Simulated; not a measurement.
# A-type hexagonal La2O3

Method: PBE (PAW).

Run with plane-wave cutoff 520 eV, 6×6×4 k mesh (along the axes of the cell as run), scalar-relativistic PAW data made under PBE.

Cell (measured lattice):

```
La2O3
1.0
    3.93400     0.00000     0.00000
   -1.96700     3.40694     0.00000
    0.00000     0.00000     6.13000
La O
2 3
Direct
  0.33333   0.66667   0.24640
  0.66667   0.33333   0.75360
  0.00000   0.00000   0.00000
  0.33333   0.66667   0.64594
  0.66667   0.33333   0.35406
```

```
Property                                    Result
----------------------------------------  --------
elastic constant C11                       204 GPa
elastic constant C12                       124 GPa
elastic constant C13                      83.1 GPa
elastic constant C14                      31.2 GPa
elastic constant C33                       132 GPa
elastic constant C44                      59.8 GPa
elastic constant C66                      40.2 GPa
Voigt–Reuss–Hill bulk modulus              119 GPa
polycrystal shear modulus (Hill average)  39.5 GPa
Young modulus                              107 GPa
Poisson ratio                                0.351
```

Note: the cell isn't this level's own, so it is under some stress, which shifts stiffness and frequencies.

Elastic constants are with the ions relaxed.

Spin–orbit coupling is not included.

Computed values are for the static lattice.

Computing time: about 6 core-minutes (a rough figure).
